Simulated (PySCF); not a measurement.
# NOF (nitrosyl fluoride): CCSDT/STO-3G

Aim: the vertical ionisation energy of NOF (nitrosyl fluoride) at CCSDT/STO-3G, from 2 runs. Input form: a Python script.

The calculation is run with PySCF 2.14.0.

23 further runs of the same task are left out: 8 that didn't finish, 15 set aside as unsound or not needed.

## Step 1: Starting point

NOF: 3 atoms, total charge 0, spin state singlet. As SMILES, `O=NF`. The shape is that of a GFN2-xTB optimisation.

Bond lengths: O1–N2 1.139 Å, N2–F3 1.492 Å. Angles: O1–N2–F3 111.3°.

## Step 2: A single-point energy at CCSDT/STO-3G

calc.py

```python
from pyscf import gto, cc

mol = gto.M(
    atom='''
O        0.881240       0.243070       0.511850
N        0.147270      -0.481640       0.029090
F       -1.028520       0.238580      -0.540950
''',
    max_memory=1860,
    verbose=4,
    charge=0,
    basis='sto-3g',
)

mf = mol.RHF()
mf.conv_tol = 1e-10
mf.kernel()
if not mf.converged:
    mf = mf.newton().run(mf.mo_coeff, mf.mo_occ)

mycc = cc.CCSDT(mf, frozen=3)
mycc.kernel()
etot = mycc.e_tot
print('Final energy', etot)
```

The run is started by

```console
OMP_NUM_THREADS=1 python calc.py
```

Log:

```text
PySCF version 2.14.0

[INPUT] num. atoms = 3
[INPUT] num. electrons = 24
[INPUT] charge = 0
[INPUT] spin (= nelec alpha-beta = 2S) = 0
[INPUT] symmetry False subgroup None
[INPUT] Mole.unit = angstrom
[INPUT] Symbol           X                Y                Z      unit          X                Y                Z       unit  Magmom
[INPUT]  1 O      0.881240000000   0.243070000000   0.511850000000 AA    1.665302250012   0.459335729098   0.967256316859 Bohr   0.0
[INPUT]  2 N      0.147270000000  -0.481640000000   0.029090000000 AA    0.278299966365  -0.910167690636   0.054972132964 Bohr   0.0
[INPUT]  3 F     -1.028520000000   0.238580000000  -0.540950000000 AA   -1.943621113638   0.450850858799  -1.022247347083 Bohr   0.0

nuclear repulsion = 65.8367320556134
number of shells = 9
number of NR pGTOs = 45
number of NR cGTOs = 15
basis = sto-3g
ecp = {}

[... 41 lines left out ...]
converged SCF energy = -225.502021992092
[... 16 lines left out ...]
WARN: A large `blksize` is being used, which may cause large memory consumption
[... 13 lines left out ...]
Init t2, MP2 energy = -225.651147501461  E_corr(MP2) -0.149125509369
[... 20 lines left out ...]
RCCSDT converged
[... 3 lines left out ...]
Final energy -225.68863048376997
```

Wall time 0.77 s (1 thread of AMD EPYC 9R45 (Zen 5), shared host); peak memory 0.12 GiB.

## Step 3: The doublet cation, same level

input.py

```python
from pyscf import gto, cc

mol = gto.M(
    atom='O 0.881240 0.243070 0.511850; N 0.147270 -0.481640 0.029090; F -1.028520 0.238580 -0.540950',
    charge=1,
    basis='sto-3g',
    spin=1,
    max_memory=1860,
    verbose=3,
)

hf = mol.UHF()
hf.conv_tol = 1e-10
hf.kernel()
if not hf.converged:
    hf = hf.newton().run(hf.mo_coeff, hf.mo_occ)

mycc = cc.CCSDT(hf, frozen=3)
mycc.kernel()
energy = mycc.e_tot
print('E = %.10f Eh' % energy)
```

The run is started by

```console
OMP_NUM_THREADS=1 python input.py
```

Log:

```text
converged SCF energy = -225.183522228961  <S^2> = 1.0782813  2S+1 = 2.3050217
_make_eris_incore_UCCSDT

WARN: A large `blksize_v_aaa` is being used, which may cause large memory consumption
      for storing contraction intermediates. If memory is sufficient, consider using
      `pyscf.cc.uccsdt_highm.UCCSDT` instead.

WARN: A large `blksize_v_aab` is being used, which may cause large memory consumption
      for storing contraction intermediates. If memory is sufficient, consider using
      `pyscf.cc.uccsdt_highm.UCCSDT` instead.

UCCSDT converged
E(UCCSDT) = -225.375496103966   E_corr = -0.1919738750049541
E_corr(same-spin) = -0.0340511958298757
E_corr(oppo-spin) = -0.157922679175078
E = -225.3754961040 Eh
```

It took 1.6 s on 1 thread of AMD EPYC 9R45 (Zen 5), shared host; peak memory 0.12 GiB.

## Step 4: Summary of results

At CCSDT/STO-3G, 3 core orbitals frozen:

| quantity | value |
| --- | --- |
| singlet NOF: total energy | -225.68863 Eh |
| singlet NOF: dipole moment (Hartree–Fock density) | 0.36 D |
| singlet NOF: HOMO energy (Hartree–Fock orbitals) | -9.70 eV |
| singlet NOF: LUMO energy (Hartree–Fock orbitals) | 5.61 eV |
| singlet NOF: HOMO–LUMO gap (Hartree–Fock orbitals) | 15.30 eV |
| singlet NOF: correlation energy (3 core orbitals frozen) | -186.6 mEh |
| singlet NOF: T1 diagnostic | 0.027 |
| doublet cation: total energy | -225.37550 Eh |
| doublet cation: HOMO energy (Hartree–Fock orbitals) (highest over α and β) | -24.25 eV |
| doublet cation: LUMO energy (Hartree–Fock orbitals) (lowest over α and β) | -7.85 eV |
| doublet cation: correlation energy (3 core orbitals frozen) | -192.0 mEh |
| doublet cation: ⟨S²⟩ of the reference determinant | 1.078 |
| doublet cation: T1 diagnostic | 0.073 |
| vertical ionisation energy (to the doublet cation) | 8.521 eV |

**Reading.** The vertical ionisation energy comes to 8.52 eV (822 kJ/mol). In a minimal basis such a difference can be off by several eV, whatever the method. The T1 diagnostic (singlet NOF) of 0.027 is above the customary mark for such species, so a single reference may not serve. Mulliken charges (singlet NOF) of the mean-field density run from -0.10 on F3 to +0.16 on N2; they depend strongly on the basis. ⟨S²⟩ (doublet cation) is 1.08 where a pure doublet has 0.75: the reference is spin-contaminated. The T1 diagnostic (doublet cation) of 0.073 is above the customary mark for such species, so a single reference may not serve.
